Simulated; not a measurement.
Coupled-cluster run, C4H5F (`CC1(F)C=C1`).

```yaml
crystal:
  periodic: [false, false, false]
  atoms:
    - {symbol: C, position_ang: [-0.677282, -1.056916, -0.340122]}
    - {symbol: C, position_ang: [0.311036, -0.105453, 0.262259]}
    - {symbol: F, position_ang: [1.170895, -0.829686, 1.093178]}
    - {symbol: C, position_ang: [0.070409, 1.287248, 0.637051]}
    - {symbol: C, position_ang: [0.873278, 1.088787, -0.366755]}
    - {symbol: H, position_ang: [-1.252158, -1.555747, 0.443436]}
    - {symbol: H, position_ang: [-0.161404, -1.825274, -0.920446]}
    - {symbol: H, position_ang: [-1.366186, -0.524605, -0.996264]}
    - {symbol: H, position_ang: [-0.414619, 1.975418, 1.310504]}
    - {symbol: H, position_ang: [1.529232, 1.494929, -1.119843]}
basis:
  gaussian: {orbitals: def2-TZVPP}
correlation: {method: ccsd_t}
output: {orbitals: {seedname: orbitals}}
```

```sh
$ dft run in.yaml --threads 2 --pin off --events-out ev --progress --plain --max-ram 4352MiB
```

The program prints (abridged):

```
Functional definition: HF
1353 factors; integrals over basis functions are off by at most 7.5e-4 eV
mean field evaluation 1: about -6903.7275 eV, gradient 3.5e1 eV
mean field evaluation 2: about -6903.9857 eV, gradient 3.5e1 eV
mean field evaluation 4: about -6907.0326 eV, gradient 4.0e0 eV
mean field evaluation 8: about -6907.0769 eV, gradient 2.1e-1 eV
mean field -6907.07709321 eV, -253.8304013905 hartree, gradient 3.2e-6 eV, S^2 0.000000; 0 other end points of the search recorded, 0 dependent functions left out
5 core orbitals not correlated: weight in the atoms' cores, before any rotation towards them, 1.000 or more for the frozen orbitals, at most 0.000 for the correlated occupied ones
reference -6907.07709321 eV, -253.8304013905 hartree; 14, 14 occupied and 206, 206 virtual orbitals, 1353 factors
second order -24.37477469 eV of doubles, -0.00000000 eV of singles
cycle   1  -24.42241626 eV  change   -4.8e-2 eV  update   1.0e-1
cycle   2  -24.98600283 eV  change   -5.6e-1 eV  update   3.0e-2
cycle   3  -25.11207733 eV  change   -1.3e-1 eV  update   1.4e-2
cycle   4  -25.10559257 eV  change    6.5e-3 eV  update   3.6e-3
cycle   5  -25.10532212 eV  change    2.7e-4 eV  update   1.6e-3
cycle   6  -25.10657798 eV  change   -1.3e-3 eV  update   4.2e-4
cycle   7  -25.10656634 eV  change    1.2e-5 eV  update   1.8e-4
cycle   8  -25.10649500 eV  change    7.1e-5 eV  update   6.1e-5
cycle   9  -25.10650592 eV  change   -1.1e-5 eV  update   3.2e-5
perturbative correction -1.05453135 eV, -0.0387533124 hartree
Total energy: -6933.23813048 eV, -254.7918017776 hartree
```

It took 3.2 min on 2 threads of an Arm Neoverse V1 on a shared host, with 3.8 GiB of host memory at the peak.

MP2 recovers 93.2 % of the CCSD(T) correlation energy and the triples give 4.0 %; T1 = 0.0107.
